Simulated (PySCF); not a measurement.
Chloroketene, C₂HClO.
SMILES: `C(=C=O)Cl`

The closed-shell ground state was solved at several levels (PySCF, density fitting, gas phase, non-relativistic). Isolated species at its PBE0-D3(BJ)/def2-TZVP geometry, gas phase.

```
           level  basis functions  HOMO (eV)  LUMO (eV)  gap (eV)  dipole (D)
   PBE0/pcSseg-2              165      -6.98      -2.03      4.95        1.24
wB97X-D/pcSseg-2              165      -8.81      -0.15      8.66        1.26
  B97-2/pcSseg-2              165      -6.74      -2.11      4.63        1.24
```

Task: What might KT3/pcSseg-2 (165 basis functions) give for the same quantities?

Result: HOMO -5.82 eV, LUMO -3.12 eV, gap 2.70 eV, dipole 1.16 D.

Task: Over all these levels, which gives the widest orbital gap and which the narrowest?

Result: wB97X-D/pcSseg-2 (range-separated hybrid) has the widest, 8.66 eV, and KT3/pcSseg-2 (GGA) the narrowest, 2.70 eV. From the narrowest to the widest the HOMO moves by -2.99 eV and the LUMO by +2.97 eV.

Task: In the pcSseg-2 basis, how does the gap go with the fixed share of exact exchange?

Result: KT3 (0 %) 2.70 eV; B97-2 (21 %) 4.63 eV; PBE0 (25 %) 4.95 eV. Each rise in the share widens the gap here.

Task: How far do the dipole and the HOMO energy spread over the levels?

Result: The dipole runs from 1.16 to 1.26 D (mean 1.23 D) and the HOMO from -8.81 to -5.82 eV.

Wall time of the runs with 5 atoms in the input: B97-2/pcSseg-2 NMR shielding, 7.3 s; wB97X-D/pcSseg-2 NMR shielding, 9.5 s; PBE0/pcSseg-2 NMR shielding, 10 s; KT3/pcSseg-2 NMR shielding, 10 s. They ran on one thread of Arm Neoverse V1. Each time covers all that its run computed. The hosts were shared with other jobs, which can slow a run.
